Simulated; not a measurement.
Species: CH9Si3 (charge 0, doublet). It need not be the lowest isomer of its formula. 
Coordinates optimised at B3LYP-D3(BJ)/def2-TZVP:
```xyz
13

C      0.0900     2.1676    -0.4354
Si     0.0311     0.2774    -0.5219
Si     1.9230    -0.7481     0.3796
Si    -1.9932    -0.6185     0.2150
H      1.0073     2.5498    -0.8858
H      0.0575     2.5050     0.6041
H     -0.7590     2.6083    -0.9600
H      2.1113    -0.4271     1.8203
H      3.1408    -0.3020    -0.3432
H      1.7987    -2.2195     0.2439
H     -2.2800    -0.2818     1.6357
H     -1.9554    -2.0953     0.0861
H     -3.1140    -0.0950    -0.6061
```
Charge 0, spin multiplicity 2.


Wanted: enthalpy of formation at 298 K (from the atomisation energy, B3LYP-D3(BJ)/def2-TZVP harmonic zero-point and thermal terms from the program, and the atoms' enthalpies of formation in the G2/97 table, which holds older values for B and Si; no spin-orbit terms, and no core term in the frozen-core levels), in kJ/mol. Correlated levels leave the core frozen unless marked. UHF or UKS for open shells. No spin-orbit coupling. No relativistic terms. The coupled-cluster limit lacks core correlation, which all-electron functionals hold. CBS(X,Y): correlation extrapolated as X^-3; Hartree-Fock from the larger set.

```tsv
level	program	enthalpy of formation at 298 K (kJ/mol)	minus last row
SVWN5/def2-TZVPD	unnamed code	-235.5	-411.7
PBE-D4/def2-TZVPD	unnamed code + dftd4	194.3	18.1
revPBE-D4/def2-TZVPD	unnamed code + dftd4	243.6	67.4
revPBE/def2-TZVPD	unnamed code	324.7	148.5
B3LYP-D4/def2-TZVPD	unnamed code + dftd4	178.7	2.5
PBE0-D4/def2-TZVPD	unnamed code + dftd4	200.4	24.2
BHLYP-D3(BJ)/def2-TZVPD	unnamed code + dftd3	210.3	34.1
r2SCANh/def2-TZVPD	unnamed code	183.9	7.7
r2SCAN0-D4/def2-TZVPD	unnamed code + dftd4	187.1	10.9
CAM-B3LYP-D3(BJ)/def2-TZVPD	unnamed code + dftd3	172.0	-4.2
LC-wPBE-D4/def2-TZVPD	unnamed code + dftd4	186.8	10.6
B2GP-PLYP/def2-TZVPD	unnamed code	266.1	89.9
PBE-QIDH/def2-TZVPD	unnamed code	240.5	64.3
RPA@PBE/cc-pV(Q+d)Z	unnamed code	370.7	194.5
MP2/STO-3G	unnamed code	-459.5	-635.7
SCS-MP2/cc-pV(D+d)Z	unnamed code	490.7	314.5
CCSD/6-31G*	unnamed code	666.4	490.2
CCSD(T)/6-31G	unnamed code	933.5	757.3
CCSD(T)/cc-pV(D+d)Z	unnamed code	484.3	308.1
CCSD(T)/cc-pV(T+d)Z	unnamed code	281.4	105.2
CCSD(T)/CBS(cc-pV(T+d)Z,cc-pV(Q+d)Z)	unnamed code	176.2	0.0
```
